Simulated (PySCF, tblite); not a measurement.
C₃H₅OP.
Atom-mapped SMILES: `[CH3:1][O:2][CH2:3][C:4]#[P:5]` (hydrogens: H6, H7, H8 on C1; H9, H10 on C3)

The geometry is computed with GFN2-xTB (gas phase).

Give the optimised bond lengths and angles.

```tsv
bond	length (bohr)
C1–O2	2.655
O2–C3	2.672
C3–C4	2.741
C4≡P5	2.933
C1–H6	2.075
C1–H7, C1–H8	2.064
C3–H9	2.090
C3–H10	2.073
```

Bonds in one row agree within 0.02 bohr and their mean is given. A selection of angles:
```tsv
angle	degrees
O2–C1–H6	111.2
O2–C1–H7	106.3
H6–C1–H7	109.5
C1–O2–C3	113.7
O2–C3–C4	114.0
O2–C3–H9	110.2
O2–C3–H10	105.3
C4–C3–H9	109.0
H9–C3–H10	108.5
C3–C4–P5	177.3
```

Dihedral angles: C1–O2–C3–C4 65° (synclinal). The mirror-image conformer, all signs reversed, is as good.

Of the pairs four or more bonds apart, C4···H8 is among the closest relative to their van der Waals radii: 2.65 Å, 91 % of the sum of Bondi's values. O2 (ether oxygen) is bent (angle 113.7°).

Point group: C1 (no symmetry element, even within 0.4 Å). Its GFN2-xTB frequencies are all real (lowest 92 cm⁻¹). The numbers are those of one conformer. 3 starts were optimised and ended at 0.00, 1.28 and 1.28 kcal/mol (GFN2-xTB); the lowest of these is shown.

Cost: one of the runs behind this, the PBE0/pcSseg-1 NMR shielding run (10 atoms in its input), took 9.4 s on one thread (processor not recorded).
